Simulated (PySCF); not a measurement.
Molecule: SMILES C(=C)[CH+]CCl, [C4H6Cl]+.

Atom-mapped SMILES (the numbers label the heavy atoms): `[CH2:1]=[CH:2][CH+:3][CH2:4][Cl:5]` (H(Xn): hydrogen on atom n). Ha(C1) is cis to C3; Hb(C1) is trans to C3.

Geometry PBE0-D3(BJ)/def2-SVP throughout; GIAO in PySCF 2.14, gas phase, one conformer, non-relativistic; equivalent atoms averaged; functional PBE0.

Problem. How do the shifts δ (against TMS at the same level) depend on the basis set? (a selection of nuclei; ppm; last column core-seconds on shared hosts with different chips, so compare them loosely)

Solution. 
```tsv
basis set	functions	C1	C3	C2	C4	Hb(C1)	Ha(C1)	H(C3)	H(C2)	H(C4)	core-s
STO-3G	35	169.9	145.7	117.3	53.6	10.00	9.71	8.80	8.11	5.18	3.8
6-31G	61	198.2	175.4	135.0	48.1	9.66	9.52	8.54	8.05	5.28	6.9
pcSseg-0	61	224.1	192.7	149.7	55.5	9.61	9.50	8.10	7.82	5.34	3.7
6-31G*	86	194.8	174.7	130.3	46.9	9.10	8.98	8.26	7.51	4.94	9.1
def2-SVP	104	201.1	180.3	134.8	49.3	9.01	8.89	8.00	7.41	4.85	10
cc-pVDZ	104	201.0	182.3	136.2	50.9	9.12	9.01	8.21	7.50	4.84	7
pcSseg-1	122	213.1	189.9	143.4	52.7	9.29	9.10	8.18	7.57	5.02	7.3
aug-cc-pVDZ	173	199.7	182.1	135.7	50.7	9.27	9.12	8.66	7.72	4.94	14
6-311+G(2d,p)	179	207.4	187.2	140.6	52.0	9.13	9.04	8.59	7.65	4.91	24
def2-TZVP	197	209.7	190.4	142.3	52.1	9.11	9.04	8.61	7.65	4.88	29
cc-pVTZ	238	208.3	188.3	141.2	52.4	9.12	9.04	8.59	7.65	4.90	23
IGLO-III	244	214.3	193.8	145.5	52.8	9.12	9.02	8.60	7.68	4.89	22
pcSseg-2	271	216.3	195.4	146.5	53.8	9.15	9.04	8.58	7.69	4.94	27
```

Problem. Which nucleus among those listed moves most, in ppm?

Solution. C1 (terminal =CH2 carbon): from 169.9 ppm with STO-3G to 224.1 ppm with pcSseg-0. The smallest spread is 0.50 ppm, at H(C4). Proton shifts span only some 12 ppm, so a few tenths of a ppm matter as much there as several ppm in carbon.

Problem. Taking the largest basis, pcSseg-2 (271 functions), as the yardstick, rank the others by their worst heavy-atom deviation.

Solution. IGLO-III 2.0 ppm (244 functions), pcSseg-1 5.4 ppm (122 functions), def2-TZVP 6.6 ppm (197 functions), pcSseg-0 7.8 ppm (61 functions), cc-pVTZ 8.0 ppm (238 functions), 6-311+G(2d,p) 8.9 ppm (179 functions), def2-SVP 15.2 ppm (104 functions), cc-pVDZ 15.3 ppm (104 functions), aug-cc-pVDZ 16.6 ppm (173 functions), 6-31G 20.0 ppm (61 functions), 6-31G* 21.5 ppm (86 functions), STO-3G 49.7 ppm (35 functions).

A small basis that lands close on one nucleus may do so by chance; judge by the trend and by all nuclei.
